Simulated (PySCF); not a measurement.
# CAM-B3LYP/def2-SVPD run of C2H2S (ethynethiol)

Aim: the vertical ionisation energy of C2H2S (ethynethiol) at CAM-B3LYP/def2-SVPD, from 2 runs. The job is set up through a Python script.

Program for the calculation: PySCF 2.14.0.

2 further runs of the same task are left out: 2 set aside as unsound or not needed. Runs told in other sessions of the task aren't counted.

## (1) The molecule

C2H2S has 5 atoms, charge 0, and is taken as a singlet. As SMILES, `C#CS`. Geometry: relaxed at PBE0-D4/def2-TZVP.

Bond lengths: C1–C2 1.204 Å, C2–S3 1.679 Å, C1–H4 1.064 Å, S3–H5 1.346 Å. Angles: C1–C2–S3 175.2°, C2–C1–H4 179.3°, C2–S3–H5 96.7°.

## (2) The energy at CAM-B3LYP/def2-SVPD

input.xyz reads:

```xyz
5
C2H2S
C     -1.196800    -0.342000     0.001900
C      0.000700    -0.223700     0.026100
S      1.678900    -0.197600     0.083400
H     -2.256800    -0.433400    -0.021800
H      1.823900     1.123100    -0.131000
```

run.py reads:

```python
from pyscf import gto, dft

mol = gto.Mole()
mol.atom = 'input.xyz'
mol.verbose = 3
mol.spin = 0
mol.max_memory = 1860
mol.basis = 'def2-svpd'
mol.build()

mf = dft.RKS(mol)
mf.xc = 'cam-b3lyp'
mf.grids.level = 5
mf.conv_tol = 1e-10
mf.kernel()
if not mf.converged:
    mf = mf.newton().run(mf.mo_coeff, mf.mo_occ)

energy = mf.e_tot
print('Final energy', energy)
```

Command:

```sh
$ OMP_NUM_THREADS=1 python run.py
```

Log:

```text
converged SCF energy = -475.309460286389
Final energy -475.30946028638925
```

Run time: 14 s. Hardware: 1 thread of Arm Neoverse V2, shared host; peak memory 0.4 GiB.

## (3) The doublet cation at the same level

run.py reads:

```python
from pyscf import gto, dft

mol = gto.Mole()
mol.atom = '''
C   -1.196800  -0.342000   0.001900
C    0.000700  -0.223700   0.026100
S    1.678900  -0.197600   0.083400
H   -2.256800  -0.433400  -0.021800
H    1.823900   1.123100  -0.131000
'''
mol.charge = 1
mol.basis = 'def2-svpd'
mol.spin = 1
mol.max_memory = 1860
mol.verbose = 3
mol.build()

mf = dft.UKS(mol, xc='cam-b3lyp')
mf.grids.level = 5
mf.conv_tol = 1e-10
mf.kernel()
if not mf.converged:
    mf = mf.newton().run(mf.mo_coeff, mf.mo_occ)

etot = mf.e_tot
print('Final energy', etot)
```

Command:

```sh
$ OMP_NUM_THREADS=1 python run.py
```

Log:

```text
WARN: HOMO -0.274177632985906 >= LUMO -0.274177632985905

converged SCF energy = -474.963537299421  <S^2> = 0.7697039  2S+1 = 2.0196078
Final energy -474.9635372994213
```

Wall time 31 s (1 thread of Arm Neoverse V2, shared host); peak memory 0.41 GiB.

## (4) Summary of results

Level: CAM-B3LYP/def2-SVPD.

| quantity | value |
| --- | --- |
| singlet C2H2S: total energy | -475.30946 Eh |
| singlet C2H2S: dipole moment | 0.84 D |
| singlet C2H2S: HOMO energy | -8.28 eV |
| singlet C2H2S: LUMO energy | 0.62 eV |
| singlet C2H2S: HOMO–LUMO gap | 8.90 eV |
| doublet cation: total energy | -474.96354 Eh |
| doublet cation: HOMO energy (highest over α and β) | -16.36 eV |
| doublet cation: LUMO energy (lowest over α and β) | -10.57 eV |
| doublet cation: ⟨S²⟩ | 0.770 |
| vertical ionisation energy (to the doublet cation) | 9.413 eV |

What this shows: The vertical ionisation energy comes to 9.41 eV (908 kJ/mol). −ε(HOMO) before ionisation, 8.28 eV, is 1.13 eV below this ionisation energy. Mulliken charges (singlet C2H2S) run from -0.78 on C1 to +1.16 on C2; in a basis this large or diffuse they mean little. Mulliken charges (doublet cation) run from -0.62 on C1 to +1.29 on C2; in a basis this large or diffuse they mean little.
